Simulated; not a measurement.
Input file for the program: R-wB97M-V/def2-TZVPPD on H6N2 (a complex). Files ending in .json are basis or fitting sets from the Basis Set Exchange.

Input:
```yaml
crystal:
  periodic: [false, false, false]
  atoms:
    - {symbol: N, position_ang: [-0.20289106, -0.03619853, 0.25073189]}
    - {symbol: H, position_ang: [0.01978596, 0.13166488, 1.23082627]}
    - {symbol: H, position_ang: [0.61315511, -0.45501647, -0.18129993]}
    - {symbol: H, position_ang: [-0.33970917, 0.86601874, -0.19108999]}
    - {symbol: N, position_ang: [-0.08041426, 0.07487242, 3.46588478]}
    - {symbol: H, position_ang: [-0.90296206, -0.51534139, 3.40895810]}
    - {symbol: H, position_ang: [0.61923088, -0.42665791, 4.00085435]}
    - {symbol: H, position_ang: [-0.33352035, 0.90198183, 3.99415276]}
basis:
  gaussian:
    orbitals: def2-TZVPPD.json
hamiltonian:
  xc: {name: wB97M-V}
scf: {lower_state_search: off}
```

The log:

```
WARN dft: RAYON_NUM_THREADS=2 ignored (pool sized by the plan → 2); use --threads N
Functional definition: wB97M-V
these checks for a lower state are left out or cut short: stability, starts, cluster_reference, orbital_swaps, neighbouring_geometries, increment
integrals: 0.07 GiB planned
712 factors; their error is unknown
integrals: 0.10 GiB planned
234 factors; integrals over basis functions are off by at most 2.1e-5 eV
mean field: 0.75 GiB planned
mean field evaluation 1: about -3070.9864 eV, gradient 6.2e1 eV
mean field evaluation 2: about -3071.7221 eV, gradient 5.8e1 eV
mean field evaluation 4: about -3077.9123 eV, gradient 4.1e-1 eV
mean field evaluation 8: about -3077.9105 eV, gradient 3.8e-1 eV
mean field evaluation 16: about -3077.9106 eV, gradient 1.3e-5 eV
mean field -3077.91062300 eV, -113.1111291124 hartree, gradient 1.4e-6 eV, S^2 0.000000; 0 other end points of the search recorded, 0 dependent functions left out
reference -3077.91067179 eV, -113.1111309056 hartree; 10, 10 occupied and 166, 166 virtual orbitals, 712 factors
Total energy: -3077.91067179 eV, -113.1111309056 hartree
Checks for a lower state left out: stability, starts, cluster_reference, orbital_swaps, neighbouring_geometries, increment
```

Self-consistency was reached.

Cost: roughly 1.8 core-seconds.
